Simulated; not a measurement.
One start relaxed at several levels (unnamed code in def2-TZVP; correlated levels with the program's default frozen cores; the program runs unrestricted): [formaldehyde]+, multiplicity 2.

```xyz
4

C     -0.0025     0.0019    -0.0058
O      1.1822    -0.2318    -0.0036
H     -0.7305    -0.8028    -0.0094
H     -0.4493     1.0327     0.0188
```
Charge +1, spin multiplicity 2.

CCSD(T) started from a stationary point reached with PBE0/def2-TZVP. Bonds are judged by distance (1.2 times the sum of covalent radii, 1.32 for bridging hydrogen, 1.5 where pieces are held stiffly; atoms across a flat four-ring of two O, N, S or halogen bridges, and doubly bridged s-block atoms, are not joined).

The multiplicity alone is fixed; the levels may sit in different spatial states.

```tsv
level	first stationary point	lowering from it (kcal/mol)	final structure	point group	C–O bonds (Å)	C–H bonds (Å)	lowest mode (cm⁻¹)	rough cost (core-s, shared machine)
PBE	minimum	0.0	same bonds	C2v	1.189	1.135	786	20
r2SCAN	minimum	0.0	same bonds	C2v	1.187	1.121	835	50
B3LYP (VWN5)	minimum	0.0	same bonds	C2v	1.187	1.120	842	20
PBE0	minimum	0.0	same bonds	C2v	1.185	1.120	838	30
CCSD(T)	minimum	0.0	same bonds	C2v	1.198	1.117	848	400 (from a pre-relaxed start)
```

No other multiplicity that converged ends lower.
PBE: At the end point <S²> = 0.75.
r2SCAN, B3LYP (VWN5), PBE0: At the end point <S²> = 0.76.
CCSD(T): At the end point <S²> of the reference = 0.79.
